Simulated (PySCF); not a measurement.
# Highest orbital energy against ionisation energy along the halogens

Calculated with PySCF 2.14, no spin-orbit coupling. Each cell gives −ε(HOMO) / ΔSCF in eV; NIST values include spin-orbit coupling, (s) semi-empirical, (t) theoretical.

```json
{"species": "F (aug-cc-pVDZ, non-relativistic)", "UHF": "18.514 / 15.767", "LDA": "10.333 / 17.996", "PBE": "10.282 / 17.697", "PBE0": "12.558 / 17.510", "r2SCAN": "10.790 / 17.623", "NIST (lowest levels)": "17.423"}
{"species": "Cl (aug-cc-pV(D+d)Z, non-relativistic)", "UHF": "13.055 / 11.827", "LDA": "8.176 / 13.224", "PBE": "8.106 / 13.002", "PBE0": "9.582 / 12.994", "r2SCAN": "8.448 / 13.055", "NIST (lowest levels)": "12.968"}
{"species": "Br (aug-cc-pVDZ-PP with ECP10MDF, ECP)", "UHF": "11.727 / 10.750", "LDA": "7.490 / 12.038", "PBE": "7.372 / 11.770", "PBE0": "8.694 / 11.789", "r2SCAN": "7.704 / 11.858", "NIST (lowest levels)": "11.814"}
{"species": "I (aug-cc-pVDZ-PP with ECP28MDF, ECP)", "UHF": "10.355 / 9.591", "LDA": "6.822 / 10.809", "PBE": "6.674 / 10.523", "PBE0": "7.827 / 10.554", "r2SCAN": "6.960 / 10.568", "NIST (lowest levels)": "10.451"}
{"species": "At (aug-cc-pVDZ-PP with ECP60MDF, ECP)", "UHF": "9.718 / 9.027", "LDA": "6.490 / 10.292", "PBE": "6.309 / 9.981", "PBE0": "7.386 / 9.997", "r2SCAN": "6.565 / 9.968", "NIST (lowest levels)": "9.318"}
```

Task: How far is −ε(HOMO) from ΔSCF on average for each method, and why?

Result: UHF 1.28 eV; LDA -5.01 eV; PBE -4.85 eV; PBE0 -3.36 eV; r2SCAN -4.52 eV. Hartree-Fock orbital energies lack relaxation and so exceed the ΔSCF value; semilocal functionals have convex E(N) from self-interaction, so their HOMO lies far too high; exact exchange moves hybrids part of the way back.

Time and hardware: 9 of the runs behind this (PySCF) needed 0.07 to 0.61 s of wall time each (median 0.15 s), on one thread of various AMD EPYC and Arm Neoverse processors. The hosts were shared with other jobs, which can slow a run. Work shared with other runs, such as the integrals, isn't counted.
